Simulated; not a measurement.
Species: C₂H₁₁N₃Si (charge 0, singlet). SMILES: [Si](CC)(N)(N)N
Coordinates optimised at B3LYP-D3(BJ)/def2-TZVP:
```
Si
N 1 1.7183
H 2 1.0066 1 120.63
H 2 1.0066 3 112.24 1 -152.41
N 1 1.7257 2 103.82 3 40.79
H 5 1.0076 1 120.38 2 -158.96
H 5 1.0083 6 110.98 1 148.85
N 1 1.7264 2 103.14 3 168.02
H 8 1.0076 1 120.56 2 164.07
H 8 1.0082 9 111.01 1 -148.88
C 1 1.8783 2 118.63 3 -75.61
H 11 1.0943 1 107.87 2 68.72
H 11 1.0969 12 105.68 1 -116.40
C 11 1.5337 12 109.98 13 -118.45
H 14 1.0913 11 111.34 12 178.58
H 14 1.0924 15 107.13 11 -121.42
H 14 1.0924 15 107.86 16 -115.48
```
Charge 0, spin multiplicity 1.

Wanted: enthalpy of formation at 298 K, in kcal/mol. Set-up: no spin-orbit coupling; open shells spin-unrestricted; six Cartesian d functions in 6-31G* and its kin unless marked 5d; non-relativistic; valence correlation only; dispersion terms only where a functional's name holds one. CBS(X,Y): correlation extrapolated as X^-3; Hartree-Fock from the larger set. Ab initio and DFT rows: single points at B3LYP-D3(BJ) geometries, with unscaled harmonic terms from B3LYP/6-31G* at its own minima, enthalpies of formation by atomisation with measured atoms.

| species | coefficient | E at MP2/6-31G*, Eh | E at wB97M-V/def2-TZVPD, Eh | H(298 K) - E, kcal/mol |
|---|---|---|---|---|
| CC[Si](N)(N)N | +1 | -535.33590 | -536.67944 | 98.23 |
| C atom | -2 | -37.73297 | -37.84643 | - |
| H atom | -11 | -0.49823 | -0.49411 | - |
| N atom | -3 | -54.45701 | -54.59266 | - |
| Si atom | -1 | -288.87203 | -289.35271 | - |

The atoms take no thermal term, since their enthalpies of formation at 0 K are used: the result is the sum of coefficient times E, plus the molecule's thermal term, plus number times (enthalpy of formation minus H(298) - H(0)) over the atoms. Measured values of the atoms (G2/97 table in ASE), kcal/mol:

| atom | number | enthalpy of formation of the gas at 0 K | H(298) - H(0) of the element's standard state |
|---|---|---|---|
| C | 2 | 169.98 | 0.25 |
| H | 11 | 51.63 | 1.01 |
| N | 3 | 112.53 | 1.04 |
| Si | 1 | 106.60 | 0.76 |

Coupled cluster is a level with limits of its own, used here on species with T1 under 0.025 (0.045 for open shells) and stable references: CCSD(T)/CBS(cc-pV(T+d)Z,cc-pV(Q+d)Z). Value to compare with, CCSD(T)/CBS(cc-pV(T+d)Z,cc-pV(Q+d)Z): -79.7 kcal/mol. 1 Eh = 627.5095 kcal/mol.

Problem. Work the quantity out at each level, and compare with CCSD(T)/CBS(cc-pV(T+d)Z,cc-pV(Q+d)Z).

Solution. 
- MP2/6-31G*: the sum of coefficient times E is -2.14637 Eh, or -1346.87 kcal/mol; the thermal terms add 98.23; the atoms' measured terms add 1336.59. Result: 88.0 kcal/mol. Its difference against CCSD(T)/CBS(cc-pV(T+d)Z,cc-pV(Q+d)Z) is 167.7 kcal/mol.
- wB97M-V/def2-TZVPD: the sum of coefficient times E is -2.42068 Eh, or -1519.00 kcal/mol; the thermal terms add 98.23; the atoms' measured terms add 1336.59. Result: -84.2 kcal/mol. Its difference against CCSD(T)/CBS(cc-pV(T+d)Z,cc-pV(Q+d)Z) is -4.5 kcal/mol.
